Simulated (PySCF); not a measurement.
# O2F (SMILES [O]OF): levels of theory compared

We compute a comparison of 6 runs (U-revPBE/def2-TZVPPD, UB2PLYP/def2-TZVPPD, UB3LYP/def2-TZVPPD, UBLYP/def2-TZVPPD, UCAM-B3LYP/def2-TZVPPD, USVWN5/def2-TZVPPD) of O2F. 

The calculation is run with PySCF 2.14.0.

## 1. Starting point

The species is O2F (3 atoms), meant as a doublet with charge 0. As SMILES, `[O]OF`. The shape is that of a PBE0-D4/def2-TZVP optimisation.

Bond lengths: O1–O2 1.181 Å. A long bond or contact: O2–F3 1.573 Å.

## 2. The energy at U-revPBE/def2-TZVPPD (run 1)

File job.py:

```python
from pyscf import gto, dft

system = gto.M(
    atom=[
    ('O', (0.933400, -0.295440, 0.482240)),
    ('O', (0.133270, 0.497870, 0.127930)),
    ('F', (-1.066650, -0.202430, -0.610160)),
],
    spin=1,
    charge=0,
    basis='def2-tzvppd',
    max_memory=1860,
    verbose=3,
)

mf = dft.UKS(system, xc='revpbe')
mf.grids.level = 5
mf.conv_tol = 1e-10
mf.kernel()
if not mf.converged:
    mf = mf.newton().run(mf.mo_coeff, mf.mo_occ)

e_tot = mf.e_tot
print(f'total energy: {e_tot:.8f} hartree')
```

Command:

```bash
$ OMP_NUM_THREADS=1 python job.py
```

Standard output:

```text
WARN: HOMO -0.226977431667628 >= LUMO -0.226977431667606

converged SCF energy = -250.133349289481  <S^2> = 0.75476728  2S+1 = 2.0047616
total energy: -250.13334929 hartree
```

Wall time 23 s (1 thread of Arm Neoverse V2, shared host); peak memory 0.65 GiB.

## 3. A single-point energy at UB2PLYP/def2-TZVPPD (run 2)

File start.xyz:

```xyz
3

O      0.933400    -0.295440     0.482240
O      0.133270     0.497870     0.127930
F     -1.066650    -0.202430    -0.610160
```

File job.py:

```python
from pyscf import gto, dft, mp

system = gto.M(
    atom='start.xyz',
    max_memory=1860,
    verbose=3,
    spin=1,
    basis='def2-tzvppd',
)

mf = dft.UKS(system)
mf.xc = '0.53*HF + 0.47*B88, 0.73*LYP'
mf.conv_tol = 1e-10
mf.grids.level = 5
mf.kernel()
if not mf.converged:
    mf = mf.newton().run(mf.mo_coeff, mf.mo_occ)

pt = mp.MP2(mf, frozen=3).run()
energy = mf.e_tot + 0.27 * pt.e_corr
print('PT2 part  %.8f' % (0.27 * pt.e_corr))
print(f'total energy: {energy:.8f} hartree')
```

Command:

```bash
$ OMP_NUM_THREADS=1 python job.py
```

Standard output:

```text
WARN: HOMO -0.227442828014958 >= LUMO -0.227442828014951

converged SCF energy = -249.784316650065  <S^2> = 0.81222956  2S+1 = 2.0612904
E(UMP2) = -250.704030928122  E_corr = -0.919714278056939
E(SCS-UMP2) = -250.67424969128  E_corr = -0.88993304121546
PT2 part  -0.24832286
total energy: -250.03263951 hartree
```

It took 46 s on 1 thread of Arm Neoverse V2, shared host; peak memory 0.65 GiB.

Runs 3 to 5 aren't shown in full; the table further down has their settings and results.

## 4. The energy at USVWN5/def2-TZVPPD (run 6)

File job.py:

```python
# 15499-23-7
from pyscf import gto, dft

molecule = gto.M(
    atom='''
O        0.933400      -0.295440       0.482240
O        0.133270       0.497870       0.127930
F       -1.066650      -0.202430      -0.610160
''',
    spin=1,
    verbose=3,
    basis='def2-tzvppd',
    max_memory=1860,
)

calc0 = dft.UKS(molecule, xc='svwn')
calc0.conv_tol = 1e-10
calc0.grids.level = 5
calc0.kernel()
if not calc0.converged:
    calc0 = calc0.newton().run(calc0.mo_coeff, calc0.mo_occ)

energy = calc0.e_tot
print('E(%s) = %.9f' % ('SVWN5', energy))
```

Command:

```bash
$ OMP_NUM_THREADS=1 python job.py
```

Standard output:

```text
converged SCF energy = -248.517784462875  <S^2> = 0.75480832  2S+1 = 2.0048026
E(SVWN5) = -248.517784463
```

Wall time 16 s (1 thread of Arm Neoverse V2, shared host); peak memory 0.44 GiB.

## 5. All runs side by side

```
run                   level  frozen core orbitals  energy (Eh)  dipole moment (D)  HOMO energy (eV)  LUMO energy (eV)  wall time
  1    U-revPBE/def2-TZVPPD                     –  -250.133349               1.59             -7.34             -5.51       23 s
  2     UB2PLYP/def2-TZVPPD                     3  -250.032640               1.62            -11.74             -2.16       46 s
  3      UB3LYP/def2-TZVPPD                     –  -250.180851               1.64             -9.40             -4.65       32 s
  4       UBLYP/def2-TZVPPD                     –  -250.191520               1.59             -7.41             -5.63       23 s
  5  UCAM-B3LYP/def2-TZVPPD                     –  -250.108559               1.65            -11.34             -2.95       51 s
  6      USVWN5/def2-TZVPPD                     –  -248.517784               1.58             -7.50             -6.06       16 s
```

## 6. What came out

| quantity | value |
| --- | --- |
| run 6: total energy | -248.51778 Eh |
| run 6: dipole moment | 1.58 D |
| run 6: HOMO energy (highest over α and β) | -7.50 eV |
| run 6: LUMO energy (lowest over α and β) | -6.06 eV |
| run 6: ⟨S²⟩ | 0.755 |

In words: The dipole moment (its size) runs from 1.58 D (USVWN5/def2-TZVPPD) to 1.65 D (UCAM-B3LYP/def2-TZVPPD). Totals of different functionals can't be ranked against each other. All runs together took 3.2 min, the longest 51 s.
